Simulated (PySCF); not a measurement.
# C2H3O+ (SMILES CC#[O+]): levels of theory compared

Wanted: a comparison of 6 runs (B2PLYP/def2-TZVP, M06-2X/def2-TZVP, r2SCAN/def2-TZVP, revPBE/def2-TZVP, wB97M-V/def2-TZVP, wB97X/def2-TZVP) of C2H3O+. Input form: a Python script.

Program for the calculation: PySCF 2.14.0.

3 further runs of the same task are left out: 3 set aside as unsound or not needed.

### Step 1. Starting point

C2H3O+ has 6 atoms, charge +1, and is taken as a singlet. As SMILES, `CC#[O+]`. The shape is that of a PBE0-D4/def2-TZVP optimisation.

Bond lengths: C1–C2 1.418 Å, C2–O3 1.111 Å, C1–H4 1.098 Å, C1–H5 1.098 Å, C1–H6 1.098 Å. Angles: C1–C2–O3 180.0°, C2–C1–H4 108.3°, C2–C1–H5 108.3°, C2–C1–H6 108.3°, H4–C1–H5 110.6°, H4–C1–H6 110.6°, H5–C1–H6 110.6°.

### Step 2. The energy at B2PLYP/def2-TZVP (run 1)

start.xyz reads:

```xyz
6
C2H3O
C     -0.321600     0.308400    -0.192600
C      0.617700    -0.592600     0.370000
O      1.353900    -1.298000     0.810700
H     -0.073700     0.447100    -1.253200
H     -1.324100    -0.126000    -0.083500
H     -0.252100     1.261200     0.348500
```

job.py reads:

```python
from pyscf import gto, dft, mp

mol = gto.Mole()
mol.atom = 'start.xyz'
mol.spin = 0
mol.charge = 1
mol.basis = 'def2-tzvp'
mol.max_memory = 1860
mol.verbose = 4
mol.build()

myscf = dft.RKS(mol)
myscf.xc = '0.53*HF + 0.47*B88, 0.73*LYP'
myscf.conv_tol = 1e-10
myscf.grids.level = 5
myscf.kernel()
if not myscf.converged:
    myscf = myscf.newton().run(myscf.mo_coeff, myscf.mo_occ)

pt = mp.MP2(myscf, frozen=3).run()
e_tot = myscf.e_tot + 0.27 * pt.e_corr
print('PT2 part  %.8f' % (0.27 * pt.e_corr))
print('E(%s) = %.9f' % ('B2PLYP', e_tot))
```

Run with:

```console
$ OMP_NUM_THREADS=1 python job.py
```

Output:

```text
PySCF version 2.14.0

[... 76 lines left out ...]
converged SCF energy = -152.695923362931
[... 1 line left out ...]
******** <class 'pyscf.mp.mp2.RMP2'> ********
nocc = 8, nmo = 108
frozen orbitals 3
E(RMP2) = -153.337978754372  E_corr = -0.64205539144106
E(SCS-RMP2) = -153.327838506232  E_corr = -0.631915143300301
E_corr(same-spin) = -0.159866915110351
E_corr(oppo-spin) = -0.482188476330709
PT2 part  -0.17335496
E(B2PLYP) = -152.869278319
```

Run time: 20 s. Hardware: 1 thread of Intel Xeon at 2.70GHz, shared host; peak memory 0.57 GiB.

### Step 3. A single-point energy at M06-2X/def2-TZVP (run 2)

input.xyz reads:

```xyz
6
C2H3O
C     -0.321600     0.308400    -0.192600
C      0.617700    -0.592600     0.370000
O      1.353900    -1.298000     0.810700
H     -0.073700     0.447100    -1.253200
H     -1.324100    -0.126000    -0.083500
H     -0.252100     1.261200     0.348500
```

input.py reads:

```python
from pyscf import gto, dft

mol = gto.M(
    atom='input.xyz',
    charge=1,
    basis='def2-tzvp',
    verbose=3,
    max_memory=1860,
)

mf = dft.RKS(mol)
mf.xc = 'm06-2x'
mf.grids.level = 5
mf.conv_tol = 1e-10
mf.kernel()
if not mf.converged:
    mf = mf.newton().run(mf.mo_coeff, mf.mo_occ)

etot = mf.e_tot
print('E(%s) = %.9f' % ('M06-2X', etot))
```

Run with:

```console
$ OMP_NUM_THREADS=1 python input.py
```

Output:

```text
converged SCF energy = -152.916954245428
E(M06-2X) = -152.916954245
```

Wall time 34 s (1 thread of Intel Xeon at 2.70GHz, shared host); peak memory 0.62 GiB.

Runs 3 to 5 aren't shown in full; the table further down has their settings and results.

### Step 4. The energy at wB97X/def2-TZVP (run 6)

job.py reads:

```python
from pyscf import gto, dft

system = gto.M(
    atom='''
C     -0.321600     0.308400    -0.192600
C      0.617700    -0.592600     0.370000
O      1.353900    -1.298000     0.810700
H     -0.073700     0.447100    -1.253200
H     -1.324100    -0.126000    -0.083500
H     -0.252100     1.261200     0.348500
''',
    max_memory=1860,
    verbose=3,
    basis='def2-tzvp',
    charge=1,
)

calc0 = dft.RKS(system)
calc0.xc = 'wb97x'
calc0.grids.level = 5
calc0.conv_tol = 1e-10
calc0.kernel()
if not calc0.converged:
    calc0 = calc0.newton().run(calc0.mo_coeff, calc0.mo_occ)

energy = calc0.e_tot
print('E = %.10f Eh' % energy)
```

Run with:

```console
$ OMP_NUM_THREADS=1 python job.py
```

Output:

```text
converged SCF energy = -152.944422598782
E = -152.9444225988 Eh
```

Run time: 39 s. Hardware: 1 thread of Intel Xeon at 2.70GHz, shared host; peak memory 0.57 GiB.

### Step 5. The series

| run | level | frozen core orbitals | nlc grid | energy (Eh) | HOMO energy (eV) | LUMO energy (eV) | HOMO–LUMO gap (eV) | wall time |
| --- | --- | --- | --- | --- | --- | --- | --- | --- |
| 1 | B2PLYP/def2-TZVP | 3 | – | -152.869278 | -20.60 | -6.57 | 14.03 | 20 s |
| 2 | M06-2X/def2-TZVP | – | – | -152.916954 | -20.59 | -7.06 | 13.53 | 34 s |
| 3 | r2SCAN/def2-TZVP | – | – | -152.901587 | -18.02 | -9.14 | 8.87 | 32 s |
| 4 | revPBE/def2-TZVP | – | – | -152.948408 | -17.60 | -9.36 | 8.24 | 20 s |
| 5 | wB97M-V/def2-TZVP | – | 1 | -152.929343 | -21.47 | -5.81 | 15.66 | 74 s |
| 6 | wB97X/def2-TZVP | – | – | -152.944423 | -21.63 | -5.79 | 15.84 | 39 s |

### Step 6. Results

| quantity | value |
| --- | --- |
| run 6: total energy | -152.94442 Eh |
| run 6: HOMO energy | -21.63 eV |
| run 6: LUMO energy | -5.79 eV |
| run 6: HOMO–LUMO gap | 15.84 eV |

In words: The HOMO–LUMO gap runs from 8.24 eV (revPBE/def2-TZVP) to 15.84 eV (wB97X/def2-TZVP). Totals of different functionals can't be ranked against each other. All runs together took 3.6 min, the longest 74 s.
